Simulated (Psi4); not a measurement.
# SCAN/cc-pVDZ (sweep point 3) run of NOF (nitrosyl fluoride)

Aim: the vertical ionisation energy of NOF (nitrosyl fluoride) at SCAN/cc-pVDZ (sweep point 3), from 2 runs. 

The results are computed with Psi4 1.11.

4 further runs of the same task are left out: 4 set aside as unsound or not needed.

### 1 Starting point

The species is NOF (3 atoms), meant as a singlet with charge 0. As SMILES, `O=NF`. The shape is that of a GFN2-xTB optimisation.

Bond lengths: O1–N2 1.139 Å, N2–F3 1.492 Å. Angles: O1–N2–F3 111.3°.

### 2 A single-point energy at SCAN/cc-pVDZ (sweep point 3)

calc.py reads:

```python
import psi4

psi4.set_memory(1600000000)
psi4.set_num_threads(1)
psi4.core.set_output_file('fno.out', False)

geom = psi4.geometry("""
0 1
O      1.66530225     0.45933573     0.96725632
N      0.27829997    -0.91016769     0.05497213
F     -1.94362111     0.45085086    -1.02224735
units bohr
symmetry c1
""")

psi4.set_options({
    'puream': True,
    'scf_type': 'pk',
    'dft_radial_points': 35,
    'dft_spherical_points': 110,
})

energy_value = psi4.energy('scan/cc-pVDZ', molecule=geom)
print(f'total energy {energy_value:.8f} hartree = {energy_value * 27.211386:.5f} eV')
for k, v in sorted(psi4.core.scalar_variables().items()):
    print(f'{k:45s} {v:18.10f}')
```

Run with:

```
python calc.py
```

fno.out:

```text
[...]
  Running in c1 symmetry.
[...]
  Nuclear repulsion =   65.836732049838020
[...]
  Multiplicity = 1
[...]
  Nalpha       = 12
  Nbeta        = 12
[...]
    Number of basis functions: 42
[...]
   @RKS iter   1:  -229.62572366965202   -3.13766e-01   8.09880e-03 ADIIS/DIIS
[...]
   @RKS iter   9:  -229.66449464167013   -7.58206e-10   2.48687e-07 DIIS
[...]
    Orbital Energies [Eh]
    ---------------------
    Doubly Occupied:
       1A    -24.520839     2A    -19.126331     3A    -14.379036
       4A     -1.266438     5A     -1.120877     6A     -0.674872
       7A     -0.542097     8A     -0.521433     9A     -0.498394
      10A     -0.356693    11A     -0.344092    12A     -0.298696
[...]
  @RKS Final Energy:  -229.66449464167013
   => Energetics <=
    Nuclear Repulsion Energy =             65.8367320498380195
    One-Electron Energy =                -447.0457119868059976
    Two-Electron Energy =                 177.3025027338341602
    DFT Exchange-Correlation Energy =     -25.7580174385363208
    Empirical Dispersion Energy =           0.0000000000000000
    VV10 Nonlocal Energy =                  0.0000000000000000
    Total Energy =                       -229.6644946416701316
[...]
 Multipole Moments:
 ------------------------------------------------------------------------------------
     Multipole            Electronic (a.u.)      Nuclear  (a.u.)        Total (a.u.)
 ------------------------------------------------------------------------------------
 L = 1.  Multiply by 2.5417464519 to convert [e a0] to [Debye]
 Dipole X            :         -0.5582186            1.0280149            0.4697962
 Dipole Y            :          0.0658847           -0.1911438           -0.1252591
 Dipole Z            :         -0.0000000            0.0000000           -0.0000000
 Magnitude           :                                                    0.4862081
[...]
```

On the terminal:

```text
total energy -229.66449464 hartree = -6249.48921 eV
CURRENT ENERGY                                   -229.6644946417
CURRENT REFERENCE ENERGY                         -229.6644946417
DD SOLVATION ENERGY                                 0.0000000000
DFT FUNCTIONAL TOTAL ENERGY                      -229.6644946417
DFT TOTAL ENERGY                                 -229.6644946417
DFT VV10 ENERGY                                     0.0000000000
DFT XC ENERGY                                     -25.7580174385
GRID ELECTRONS ALPHA                               11.9998678522
GRID ELECTRONS BETA                                11.9998678522
GRID ELECTRONS TOTAL                               23.9997357045
NUCLEAR REPULSION ENERGY                           65.8367320498
ONE-ELECTRON ENERGY                              -447.0457119868
PCM POLARIZATION ENERGY                             0.0000000000
PE ENERGY                                           0.0000000000
SCF ITERATION ENERGY                             -229.6644946417
SCF ITERATIONS                                      9.0000000000
SCF TOTAL ENERGY                                 -229.6644946417
TWO-ELECTRON ENERGY                               177.3025027338
XC GRID RADIAL POINTS                              35.0000000000
XC GRID SPHERICAL POINTS                          110.0000000000
XC GRID TOTAL POINTS                            11068.0000000000
```

Run time: 1.7 s. Hardware: 1 thread of Intel Xeon 6975P-C (Granite Rapids), shared host; peak memory 0.26 GiB.

### 3 The doublet cation

calc.py reads:

```python
import psi4

psi4.set_memory('1600 MB')
psi4.set_num_threads(1)
psi4.set_output_file('fno.out', False)

mol = psi4.geometry("""
1 2
O      1.66530225     0.45933573     0.96725632
N      0.27829997    -0.91016769     0.05497213
F     -1.94362111     0.45085086    -1.02224735
units bohr
symmetry c1
""")

psi4.set_options({
    'basis': 'cc-pVDZ',
    'reference': 'uks',
    'puream': True,
    'scf_type': 'pk',
    'dft_radial_points': 35,
    'dft_spherical_points': 110,
    'maxiter': 150,
})

e_tot, wfn = psi4.energy("scan", return_wfn=True)
print(f'total energy {e_tot:.8f} hartree = {e_tot * 27.211386:.5f} eV')
for k, v in sorted(psi4.core.scalar_variables().items()):
    print(f'{k:45s} {v:18.10f}')
```

Run with:

```
python calc.py
```

fno.out:

```text
[...]
  Running in c1 symmetry.
[...]
  Nuclear repulsion =   65.836732049838020
[...]
  Multiplicity = 2
[...]
  Nalpha       = 12
  Nbeta        = 11
[...]
    Number of basis functions: 42
[...]
   @UKS iter   1:  -229.16687799166849    1.45080e-01   6.17162e-03 DIIS/ADIIS
[...]
   @UKS iter  11:  -229.19791350936185   -4.37983e-08   8.83311e-07 DIIS
[...]
   @S^2 Observed:                7.708875127E-01
[...]
    Orbital Energies [Eh]
    ---------------------
    Alpha Occupied:
       1A    -24.962003     2A    -19.575098     3A    -14.799457
       4A     -1.674338     5A     -1.538440     6A     -1.072104
       7A     -0.950649     8A     -0.905831     9A     -0.902455
      10A     -0.747132    11A     -0.740923    12A     -0.733541
    Alpha Virtual:
      13A     -0.542276    14A     -0.425354    15A     -0.041337
      16A      0.309379    17A      0.327663    18A      0.335167
      19A      0.456363    20A      0.514963    21A      0.567016
      22A      0.596859    23A      0.812607    24A      0.865397
      25A      0.906801    26A      1.227004    27A      1.234356
[...]
  @UKS Final Energy:  -229.19791350936185
   => Energetics <=
    Nuclear Repulsion Energy =             65.8367320498380195
    One-Electron Energy =                -437.4947949347649683
    Two-Electron Energy =                 167.7401677282878723
    DFT Exchange-Correlation Energy =     -25.2800183527227631
    Empirical Dispersion Energy =           0.0000000000000000
    VV10 Nonlocal Energy =                  0.0000000000000000
    Total Energy =                       -229.1979135093618538
[...]
 Multipole Moments:
 ------------------------------------------------------------------------------------
     Multipole            Electronic (a.u.)      Nuclear  (a.u.)        Total (a.u.)
 ------------------------------------------------------------------------------------
 L = 1.  Multiply by 2.5417464519 to convert [e a0] to [Debye]
 Dipole X            :         -0.4102413            1.0280149            0.6177736
 Dipole Y            :         -0.0552770           -0.1911438           -0.2464208
 Dipole Z            :          0.0000000            0.0000000            0.0000000
 Magnitude           :                                                    0.6651071
[...]
```

The script printed:

```text
total energy -229.19791351 hartree = -6236.79289 eV
CURRENT ENERGY                                   -229.1979135094
CURRENT REFERENCE ENERGY                         -229.1979135094
DD SOLVATION ENERGY                                 0.0000000000
DFT FUNCTIONAL TOTAL ENERGY                      -229.1979135094
DFT TOTAL ENERGY                                 -229.1979135094
DFT VV10 ENERGY                                     0.0000000000
DFT XC ENERGY                                     -25.2800183527
GRID ELECTRONS ALPHA                               11.9998810322
GRID ELECTRONS BETA                                10.9998961225
GRID ELECTRONS TOTAL                               22.9997771548
NUCLEAR REPULSION ENERGY                           65.8367320498
ONE-ELECTRON ENERGY                              -437.4947949348
PCM POLARIZATION ENERGY                             0.0000000000
PE ENERGY                                           0.0000000000
SCF ITERATION ENERGY                             -229.1979135094
SCF ITERATIONS                                     11.0000000000
SCF TOTAL ENERGY                                 -229.1979135094
TWO-ELECTRON ENERGY                               167.7401677283
XC GRID RADIAL POINTS                              35.0000000000
XC GRID SPHERICAL POINTS                          110.0000000000
XC GRID TOTAL POINTS                            11068.0000000000
```

Run time: 1.8 s. Hardware: 1 thread of Intel Xeon 6975P-C (Granite Rapids), shared host; peak memory 0.25 GiB.

### 4 Summary of results

At SCAN/cc-pVDZ (sweep point 3):

| quantity | value |
| --- | --- |
| singlet NOF: total energy | -229.66449 Eh |
| singlet NOF: dipole moment | 1.24 D |
| singlet NOF: HOMO energy | -8.13 eV |
| singlet NOF: LUMO energy | -4.17 eV |
| singlet NOF: HOMO–LUMO gap | 3.95 eV |
| doublet cation: total energy | -229.19791 Eh |
| doublet cation: HOMO energy (highest over α and β) | -19.65 eV |
| doublet cation: LUMO energy (lowest over α and β) | -17.23 eV |
| doublet cation: ⟨S²⟩ | 0.771 |
| vertical ionisation energy (to the doublet cation) | 12.696 eV |

**Reading.** The vertical ionisation energy comes to 12.70 eV (293 kcal/mol). −ε(HOMO) before ionisation, 8.13 eV, is 4.57 eV below this ionisation energy.
